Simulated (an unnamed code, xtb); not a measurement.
## C4HO−: which of two isomers lies lower

Structure X: `[C-]#CC=C=O`, a singlet. Structure Y: `O=C=C1[C-]=C1`, a singlet. Both are isolated ions in the gas phase, relaxed with r2SCAN-D4/def2-SVPD.

X (Å):

```json
{"atom": "C", "x (Å)": "0.5057", "y (Å)": "0.9858", "z (Å)": "-0.7731"}
{"atom": "C", "x (Å)": "1.4853", "y (Å)": "0.0502", "z (Å)": "1.5480"}
{"atom": "C", "x (Å)": "-0.6324", "y (Å)": "0.5783", "z (Å)": "-1.3233"}
{"atom": "C", "x (Å)": "1.0011", "y (Å)": "0.4670", "z (Å)": "0.4662"}
{"atom": "O", "x (Å)": "-1.6490", "y (Å)": "0.2048", "z (Å)": "-1.8012"}
{"atom": "H", "x (Å)": "1.0401", "y (Å)": "1.7592", "z (Å)": "-1.3505"}
```

Y (Å):

```xyz
6

C    -1.4138   -0.1185   -1.1522
C    -1.6065   -0.1760    0.1054
C    -1.3350   -0.4920    1.4964
C    -2.5027    0.1242    1.4355
O    -1.2383   -0.0589   -2.3559
H    -0.5481   -0.9749    2.0770
```

**Question.** Estimate which is lower in electronic energy at CCSD(T)/def2-SVPD + ΔMP2/def2-TZVPPD, and by roughly how much.

**Answer.** The CCSD(T)/def2-SVPD + ΔMP2/def2-TZVPPD calculation puts structure X lower, by 80.0 kJ/mol.

The same difference at several levels:

```tsv
level	geometry	E(Y) − E(X) (kJ/mol)	departure from the last row (kJ/mol)	job, with rough time for the two
GFN2-xTB	GFN2-xTB	+14.3	−65.8	optimisation
HF/STO-3G	GFN2-xTB	+41.0	−39.0	single point, 0.2 s
r2SCAN-D4/def2-SVPD//GFN2-xTB	GFN2-xTB	+41.9	−38.1	single point, 3.2 s
r2SCAN-D4/def2-SVPD	r2SCAN-D4/def2-SVPD	+52.3	−27.7	optimisation, 36 s
HF/def2-SVPD	r2SCAN-D4/def2-SVPD	+91.4	+11.4	part of the CCSD(T) run
MP2/def2-SVPD	r2SCAN-D4/def2-SVPD	+76.2	−3.8	part of the CCSD(T) run
CCSD(T)/def2-SVPD	r2SCAN-D4/def2-SVPD	+77.2	−2.8	single point
CCSD(T)/def2-SVPD + ΔMP2/def2-TZVPPD	r2SCAN-D4/def2-SVPD	+80.0		single point, 29 s
```

As drawn, Y has 1 C=C, 1 C–C in place of 1 C≡C. Structure X has no ring, Y a 3-membered ring.

None of the levels shown reverses the order. The largest departure from CCSD(T)/def2-SVPD + ΔMP2/def2-TZVPPD is that of GFN2-xTB, 65.8 kJ/mol. The last row adds to CCSD(T) the change of the MP2 difference between the two basis sets, here +2.8 kJ/mol.

With harmonic frequencies from r2SCAN-D4/def2-SVPD (ideal gas, rigid rotor, one conformer each, 298.15 K, 1 atm): on the last row, ΔE + ΔZPE = +77.4, ΔH = +77.7, ΔG = +77.9 kJ/mol.

The T1 diagnostic of structure Y is large, so the coupled-cluster value is less sure. The correlated steps freeze 5 core orbitals. Run with the unnamed code, xtb 6.7.1; the last row on 2 threads of Arm Neoverse V1 on a shared host.
